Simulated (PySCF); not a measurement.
# doublet [S2F2]+ at 6 levels

Wanted: a comparison of 6 runs (U-revPBE/6-311+G**, UBLYP/6-311+G**, UCAM-B3LYP/6-311+G**, UM06-L/6-311+G**, UPBE0/6-311+G**, UTPSS/6-311+G**) of doublet [S2F2]+. 

The results are computed with PySCF 2.14.0.

1 further run of the same task is left out (set aside as unsound or not needed).

### 1 The system as given

[S2F2]+ has 4 atoms, charge +1, and is taken as a doublet. SMILES of the parent species: `FSSF`. The shape is that of a PBE0-D4/def2-TZVP optimisation. That shape belongs to the parent species and isn't relaxed for this state.

Bond lengths: F1–S2 1.631 Å, S2–S3 1.890 Å, S3–F4 1.631 Å. Angles: F1–S2–S3 108.6°, S2–S3–F4 108.6°.

### 2 A single-point energy at U-revPBE/6-311+G(d,p) (run 1)

File calc.py:

```python
from pyscf import gto, dft

mol = gto.Mole()
mol.atom = 'F -1.783750 -0.199930 -0.621590; S -0.467670 0.764150 -0.632370; S 1.044990 -0.276390 -0.184720; F 1.206410 -0.287820 1.438680'
mol.basis = '6-311+g**'
mol.verbose = 4
mol.max_memory = 1860
mol.charge = 1
mol.spin = 1
mol.build()

calc0 = dft.UKS(mol)
calc0.xc = 'revpbe'
calc0.conv_tol = 1e-10
calc0.grids.level = 5
calc0.kernel()
if not calc0.converged:
    calc0 = calc0.newton().run(calc0.mo_coeff, calc0.mo_occ)

e_final = calc0.e_tot
print('E = %.10f Eh' % e_final)
```

Command:

```
$ OMP_NUM_THREADS=1 python calc.py
```

The log of the run:

```text
PySCF version 2.14.0

[... 55 lines left out ...]
WARN: HOMO -0.272472421992294 >= LUMO -0.272472421992299
[... 58 lines left out ...]
converged SCF energy = -995.502500653616  <S^2> = 0.75523103  2S+1 = 2.0052242
E = -995.5025006536 Eh
```

Wall time 34 s (1 thread of Arm Neoverse V1, shared host); peak memory 0.55 GiB.

### 3 A single-point energy at UBLYP/6-311+G(d,p) (run 2)

File run.py:

```python
from pyscf import gto, dft

mol = gto.Mole()
mol.atom = [
    ('F', (-1.783750, -0.199930, -0.621590)),
    ('S', (-0.467670, 0.764150, -0.632370)),
    ('S', (1.044990, -0.276390, -0.184720)),
    ('F', (1.206410, -0.287820, 1.438680)),
]
mol.max_memory = 1860
mol.spin = 1
mol.charge = 1
mol.verbose = 3
mol.basis = '6-311+g**'
mol.build()

mf = dft.UKS(mol, xc='blyp')
mf.grids.level = 5
mf.conv_tol = 1e-10
mf.kernel()
if not mf.converged:
    mf = mf.newton().run(mf.mo_coeff, mf.mo_occ)

e_final = mf.e_tot
print('Final energy', e_final)
```

Command:

```
$ OMP_NUM_THREADS=1 python run.py
```

The log of the run:

```text
WARN: HOMO -0.266185786707635 >= LUMO -0.26618578670763

converged SCF energy = -995.713123341452  <S^2> = 0.75464558  2S+1 = 2.0046402
Final energy -995.7131233414523
```

Run time: 34 s. Hardware: 1 thread of Arm Neoverse V1, shared host; peak memory 0.55 GiB.

Runs 3 to 5 aren't shown in full; the table further down has their settings and results.

### 4 A single-point energy at UTPSS/6-311+G(d,p) (run 6)

File run.py:

```python
from pyscf import gto, dft

mol = gto.Mole()
mol.atom = '''
F       -1.783750      -0.199930      -0.621590
S       -0.467670       0.764150      -0.632370
S        1.044990      -0.276390      -0.184720
F        1.206410      -0.287820       1.438680
'''
mol.verbose = 4
mol.basis = '6-311+g**'
mol.spin = 1
mol.charge = 1
mol.max_memory = 1860
mol.build()

mf = dft.UKS(mol)
mf.xc = 'tpss'
mf.conv_tol = 1e-10
mf.grids.level = 5
mf.kernel()
if not mf.converged:
    mf = mf.newton().run(mf.mo_coeff, mf.mo_occ)

e_tot = mf.e_tot
print('E(%s) = %.9f' % ('TPSS', e_tot))
```

Command:

```
$ OMP_NUM_THREADS=1 python run.py
```

The log of the run:

```text
PySCF version 2.14.0

[... 54 lines left out ...]
WARN: HOMO -0.278142757180687 >= LUMO -0.278142757180688
[... 58 lines left out ...]
converged SCF energy = -995.766304464602  <S^2> = 0.75734859  2S+1 = 2.0073351
E(TPSS) = -995.766304465
```

Wall time 82 s (1 thread of Arm Neoverse V1, shared host); peak memory 0.6 GiB.

### 5 The series

```tsv
run	level	energy (Eh)	HOMO energy (eV)	LUMO energy (eV)	⟨S²⟩	wall time
1	U-revPBE/6-311+G**	-995.502501	-14.43	-14.17	0.755	34 s
2	UBLYP/6-311+G**	-995.713123	-14.35	-14.11	0.755	34 s
3	UCAM-B3LYP/6-311+G**	-995.659887	-17.01	-12.41	0.771	53 s
4	UM06-L/6-311+G**	-995.659929	-14.71	-14.27	0.756	89 s
5	UPBE0/6-311+G**	-995.220147	-15.74	-13.51	0.767	36 s
6	UTPSS/6-311+G**	-995.766304	-14.58	-14.23	0.757	82 s
```

### 6 What came out

| quantity | value |
| --- | --- |
| run 6: total energy | -995.76630 Eh |
| run 6: HOMO energy (highest over α and β) | -14.58 eV |
| run 6: LUMO energy (lowest over α and β) | -14.23 eV |
| run 6: ⟨S²⟩ | 0.757 |

Totals of different functionals can't be ranked against each other. All runs together took 5.5 min, the longest 89 s.
